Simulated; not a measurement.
Input file:

```yaml
crystal:
  periodic: [false, false, false]
  atoms:
    - {symbol: Al, position_ang: [0.084376, 0.005225, 1.564198]}
    - {symbol: N, position_ang: [-0.080498, 0.013599, -0.209409]}
    - {symbol: N, position_ang: [-0.003878, -0.018825, -1.354789]}
basis:
  gaussian: {orbitals: cc-pVDZ}
magnetization: {spin_polarized: false, initial_magnetization: 3}
correlation: {method: sc_nevpt2, electrons: valence, active_space: {window: {electrons: 3, orbitals: 4}, states: [{multiplicity: 4, weights: [1, 1, 1]}]}}
output: {forces: true}
```

```sh
$ dft run in.yaml --threads 1 --pin off --events-out ev --progress --plain --max-ram 2393MiB
```

Task: Roughly how long does this take on 1 thread of Arm Neoverse N1, shared host, and how much host memory?

Result: 9 s wall and 0.16 GiB.

```
843 factors; integrals over basis functions are off by at most 1.4e-7 eV
mean field evaluation 1: about -9539.0510 eV, gradient 2.4e1 eV
mean field evaluation 2: about -9539.1850 eV, gradient 2.4e1 eV
mean field evaluation 4: about -9543.1230 eV, gradient 1.1e1 eV
mean field evaluation 8: about -9543.8380 eV, gradient 5.6e-1 eV
mean field evaluation 16: about -9543.8757 eV, gradient 9.6e-5 eV
mean field evaluation 32: about -9533.3202 eV, gradient 2.1e1 eV
mean field evaluation 64: about -9543.8358 eV, gradient 3.0e-1 eV
mean field evaluation 96: about -9543.1124 eV, gradient 6.5e0 eV
mean field evaluation 128: about -9543.8745 eV, gradient 3.8e-1 eV
mean field -9543.87568334 eV, -350.7309622916 hartree, gradient 1.8e-6 eV, S^2 3.750000; 10 other end points of the search recorded, 0 dependent functions left out
reference -9543.87568334 eV, -350.7309622916 hartree; 15, 12 occupied and 31, 34 virtual orbitals, 843 factors
state -9543.75850804 eV, -350.7266561786 hartree
state -9542.45289636 eV, -350.6786758343 hartree
state -9540.93974112 eV, -350.6230684050 hartree
state -9543.75850804 eV, -350.7266561786 hartree; corrected -9553.56705979 eV, -351.0871138068 hartree
state -9542.45289636 eV, -350.6786758343 hartree; corrected -9551.38545429 eV, -351.0069412837 hartree
state -9540.93974112 eV, -350.6230684050 hartree; corrected -9551.04377617 eV, -350.9943848442 hartree
the calculation of the forces begins
Total energy: -9551.99876342 eV, -351.0294799783 hartree
Atom 0 at     0.084376     0.005225     1.564198 Å, force     0.205075    -0.022471     1.373871 eV/Å
Atom 1 at    -0.080498     0.013599    -0.209409 Å, force    -0.709727     0.210089     4.379356 eV/Å
Atom 2 at    -0.003878    -0.018825    -1.354789 Å, force     0.504653    -0.187617    -5.753227 eV/Å
Dipole moment:     0.011711     0.005036     0.514648 e Å
```

Natural occupations, averaged over the states: 1.0000 0.6667 0.6667 0.6667.

The total printed last is the weighted mean of the 3 states, 1.568 eV above the lowest of them, and is no single state's energy. Before any correction even the lowest state lies above the reference determinant, by 0.12 eV, so the averaged orbitals or the space serve it badly.

Forces (eV/Å):
```
Al   0.205 -0.022  1.374
N   -0.710  0.210  4.379
N    0.505 -0.188 -5.753
```
